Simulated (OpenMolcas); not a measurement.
# HS− (hydrosulfide): a chain of runs

Wanted: a series of 9 runs (HF/3-21G, CASSCF(8,5)/3-21G, CASPT2(8,5)/3-21G, CASPT2[IPEA 0](8,5)/3-21G, SC-NEVPT2(8,5)/3-21G, PC-NEVPT2(8,5)/3-21G, MC-PDFT[tPBE](8,5)/3-21G, MRCI(8,5)/3-21G, and more) of HS− (hydrosulfide). 

Program for the calculation: OpenMolcas 26.06.

## 1. The structure to begin with

HS−: 2 atoms, total charge -1, spin state singlet. SMILES: `[SH-]`. The S1–H2 distance was set to 2.692 Å, away from the relaxed value.

## 2. A single-point energy at HF/3-21G (run 1)

coord.xyz reads:

```xyz
2

S      1.724071    -0.563691     0.886485
H     -0.574700     0.187900    -0.295500
```

step1.inp reads:

```
* HS Hartree-Fock

&GATEWAY
 BasLib = $CurrDir
 Coord = coord.xyz
 Basis = 3-21G
 Group = NoSym

&SEWARD

&SCF
 Charge = -1
 PrOrbitals = 1 1
```

The basis set 3-21G is read from a file made from the Basis Set Exchange's data (not shown).

Command:

```bash
export MOLCAS_MEM=1860
pymolcas step1.inp > step1.log
```

The program printed:

```text
--- Start Module: gateway ---
[...]
--- Stop Module: gateway /rc=_RC_ALL_IS_WELL_ ---
--- Start Module: seward ---
[...]
      Basis functions           15
--- Stop Module: seward /rc=_RC_ALL_IS_WELL_ ---
--- Start Module: scf ---
[...]
       Convergence after  14 Iterations
[...]
::    Total SCF energy                               -396.0028308615
[...]
      Total spin, S                                     0.0000000000
[...]
      Total electronic charge=   18.000000
      Total            charge=   -1.000000
[...]
      Dipole Moment (debye):
      Origin of the operator (angstrom)=    1.6538   -0.5407    0.8504
                   X=  3.3886E+00               Y= -1.1079E+00               Z=  1.7424E+00           Total=  3.9681E+00
      Center of Charge (angstrom)
[...]
--- Stop Module: scf /rc=_RC_ALL_IS_WELL_ ---
[...]
```

It took 1.6 s on 1 thread of Arm Neoverse V1, shared host; peak memory 0.37 GiB.

## 3. A single-point energy at CASSCF(8,5)/3-21G (run 2)

coord.xyz is that of step 2.

step2.input reads:

```
* HS CASSCF
>>> EXPORT MOLCAS_PRINT=2

&GATEWAY
  BasLib=$CurrDir
  Coord=coord.xyz
  Basis=3-21G
  Group=NoSym

&SEWARD

&RASSCF
  FileOrb=$CurrDir/step1.ScfOrb
  Spin=1
  Nactel=8 0 0
  Inactive=5
  Ras2=5
  OrbListing=Nothing
```

The basis set 3-21G is read from a file made from the Basis Set Exchange's data (not shown).

Command:

```bash
export MOLCAS_MEM=1860
pymolcas step2.input > step2.log
```

The program printed:

```text
--- Start Module: gateway ---
[...]
--- Stop Module: gateway /rc=_RC_ALL_IS_WELL_ ---
--- Start Module: seward ---
[...]
      Basis functions           15
--- Stop Module: seward /rc=_RC_ALL_IS_WELL_ ---
--- Start Module: rasscf ---
[...]
      Number of active orbitals                  5
[...]
      Spin quantum number                      0.0
[...]
      Active orbitals                            5
[...]
      Number of CSFs                            15
[...]
      Number of root(s) required                 1
[...]
      Convergence after  7 iterations
[...]
      printout of CI-coefficients larger than  0.05 for root  1
      energy=    -396.078663
      conf/sym  11111     Coeff  Weight
             1  22220  -0.88558 0.78424
             4  22202   0.46338 0.21472
      Natural orbitals and occupation numbers for root  1
      sym 1:   1.999203   1.999363   1.999363   1.570557   0.431513
      ************************************************************************************************************************
      *                                                    Final results                                                     *
[...]
::    RASSCF root number  1 Total energy:   -396.07866274
[...]
      Total electronic charge=   18.000000
      Total            charge=   -1.000000
[...]
      Dipole Moment (debye):
      Origin of the operator (angstrom)=    1.6538   -0.5407    0.8504
                   X=  4.7971E-01               Y= -1.5684E-01               Z=  2.4666E-01           Total=  5.6175E-01
      Center of Charge (angstrom)
[...]
--- Stop Module: rasscf /rc=_RC_ALL_IS_WELL_ ---
[...]
```

It took 1.6 s on 1 thread of Arm Neoverse V1, shared host; peak memory 0.37 GiB.

Runs 3 to 7 aren't shown in full; the table further down has their settings and results.

## 4. A single-point energy at MRCI(8,5)/3-21G (run 8)

coord.xyz is that of step 3.

step8.input reads:

```
* HS MRCI

&GATEWAY
 BasLib = $CurrDir
 Coord = coord.xyz
 Basis = 3-21G
 Group = NoSym

&SEWARD

&RASSCF
 FileOrb = $CurrDir/step2.RasOrb
 Spin = 1
 Nactel = 8 0 0
 Inactive = 5
 Ras2 = 5
 OrbListing = Nothing

&MOTRA
 LumOrb
 Frozen = 5

&GUGA
 Electrons = 8
 Spin = 1
 Inactive = 0
 Active = 5
 CIAll = 1

&MRCI
 SDCI
```

The basis set 3-21G is read from a file made from the Basis Set Exchange's data (not shown).

Command:

```bash
export MOLCAS_MEM=1860
pymolcas step8.input > step8.log
```

The program printed:

```text
--- Start Module: gateway ---
[...]
--- Stop Module: gateway /rc=_RC_ALL_IS_WELL_ ---
[...]
      Basis functions           15
[...]
      Number of active orbitals                  5
[...]
      Spin quantum number                      0.0
[...]
      Active orbitals                            5
[...]
      Number of CSFs                            15
[...]
      Number of root(s) required                 1
[...]
      Convergence after  4 iterations
[...]
      printout of CI-coefficients larger than  0.05 for root  1
      energy=    -396.078663
      conf/sym  11111     Coeff  Weight
             1  22220  -0.88557 0.78424
             4  22202   0.46338 0.21472
      Natural orbitals and occupation numbers for root  1
      sym 1:   1.999203   1.999363   1.999363   1.570556   0.431515
      ************************************************************************************************************************
      *                                                    Final results                                                     *
[...]
::    RASSCF root number  1 Total energy:   -396.07866274
[...]
      Dipole Moment (debye):
      Origin of the operator (angstrom)=    1.6538   -0.5407    0.8504
                   X=  4.7970E-01               Y= -1.5684E-01               Z=  2.4665E-01           Total=  5.6173E-01
      Center of Charge (angstrom)
[...]
      *** WARNING: Default frozen orbitals is overwritten by user input.
      *** Default values:   5
[...]
--- Start Module: guga ---
[...]
--- Stop Module: guga /rc=_RC_ALL_IS_WELL_ ---
--- Start Module: mrci ---
[...]
       (But an ACPF correction will be computed)
       USE THE DEFAULT ACPF G-VALUE GFAC=  0.25000000000000000
[...]
                      CI ENERGY:  -396.11810099
[...]
                ACPF CORRECTION:    -0.00062175
[...]
      Total electronic charge=   18.000000
      Total            charge=   -1.000000
[...]
     ACPF CORRECTION:     -0.00062175
[...]
  CI State   1     Total energy:   -396.11810099     QDav:     -0.00083337     QACPF:     -0.00062175
[...]
--- Stop Module: mrci /rc=_RC_ALL_IS_WELL_ ---
[...]
```

Run time: 1.7 s. Hardware: 1 thread of Arm Neoverse V1, shared host; peak memory 0.37 GiB.

## 5. The energy at MRACPF(8,5)/3-21G (run 9)

coord.xyz is that of step 4.

step9.input reads:

```
&gateway
 baslib
 $CurrDir
 coord
 coord.xyz
 basis
 3-21G
 group
 NoSym

&seward

&rasscf
 fileorb
 $CurrDir/step2.RasOrb
 spin
 1
 nactel
 8 0 0
 inactive
 5
 ras2
 5
 orblisting
 Nothing

&motra
 lumorb
 frozen
 5

&guga
 electrons
 8
 spin
 1
 inactive
 0
 active
 5
 ciall
 1

&mrci
 acpf
```

The basis set 3-21G is read from a file made from the Basis Set Exchange's data (not shown).

Command:

```bash
export MOLCAS_MEM=1860
pymolcas step9.input > step9.log
```

The program printed:

```text
--- Start Module: gateway ---
[...]
--- Stop Module: gateway /rc=_RC_ALL_IS_WELL_ ---
[...]
      Basis functions           15
[...]
      Number of active orbitals                  5
[...]
      Spin quantum number                      0.0
[...]
      Active orbitals                            5
[...]
      Number of CSFs                            15
[...]
      Number of root(s) required                 1
[...]
      Convergence after  4 iterations
[...]
      printout of CI-coefficients larger than  0.05 for root  1
      energy=    -396.078663
      conf/sym  11111     Coeff  Weight
             1  22220  -0.88557 0.78424
             4  22202   0.46338 0.21472
      Natural orbitals and occupation numbers for root  1
      sym 1:   1.999203   1.999363   1.999363   1.570556   0.431515
      ************************************************************************************************************************
      *                                                    Final results                                                     *
[...]
::    RASSCF root number  1 Total energy:   -396.07866274
[...]
      Dipole Moment (debye):
      Origin of the operator (angstrom)=    1.6538   -0.5407    0.8504
                   X=  4.7970E-01               Y= -1.5684E-01               Z=  2.4665E-01           Total=  5.6173E-01
      Center of Charge (angstrom)
[...]
      *** WARNING: Default frozen orbitals is overwritten by user input.
      *** Default values:   5
[...]
--- Start Module: guga ---
[...]
--- Stop Module: guga /rc=_RC_ALL_IS_WELL_ ---
--- Start Module: mrci ---
[...]
       USE THE DEFAULT ACPF G-VALUE GFAC=  0.25000000000000000
[...]
    MR ACPF CALCULATION.
[...]
            REFERENCE CI ENERGY:  -396.07866274
[...]
        ACPF CORRELATION ENERGY:    -0.04007053
                    ACPF ENERGY:  -396.11873326
[...]
      Total electronic charge=   18.000000
      Total            charge=   -1.000000
[...]
  ACPF State   1     Total energy:   -396.11873326
[...]
--- Stop Module: mrci /rc=_RC_ALL_IS_WELL_ ---
[...]
```

It took 1.7 s on 1 thread of Arm Neoverse V1, shared host; peak memory 0.37 GiB.

## 6. The series

| run | level | active rule | inactive | energy (Eh) | wall time |
| --- | --- | --- | --- | --- | --- |
| 1 | HF/3-21G | – | – | -396.002831 | 1.6 s |
| 2 | CASSCF(8,5)/3-21G | full valence | 5 | -396.078663 | 1.6 s |
| 3 | CASPT2(8,5)/3-21G | full valence | 5 | -396.112430 | 1.6 s |
| 4 | CASPT2[IPEA 0](8,5)/3-21G | full valence | 5 | -396.113060 | 1.6 s |
| 5 | SC-NEVPT2(8,5)/3-21G | full valence | 5 | -396.106934 | 1.6 s |
| 6 | PC-NEVPT2(8,5)/3-21G | full valence | 5 | -396.107152 | 1.6 s |
| 7 | MC-PDFT[tPBE](8,5)/3-21G | full valence | 5 | -396.527009 | 1.8 s |
| 8 | MRCI(8,5)/3-21G | full valence | 5 | -396.118101 | 1.7 s |
| 9 | MRACPF(8,5)/3-21G | full valence | 5 | -396.118733 | 1.7 s |

## 7. Results

```
                              quantity          value
run 9, MRACPF(8,5)/3-21G: total energy  -396.11873 Eh
```

What this shows: Below the HF energy at the same shape and in the same basis (3-21G): CASSCF(8,5) -75.8 mEh; CASPT2(8,5) -109.6 mEh; CASPT2[IPEA 0](8,5) -110.2 mEh; SC-NEVPT2(8,5) -104.1 mEh; PC-NEVPT2(8,5) -104.3 mEh; MRCI(8,5) -115.3 mEh. Active-space methods hold only the correlation inside their space unless a perturbation or CI step follows. All runs together took 15 s, the longest 1.8 s.
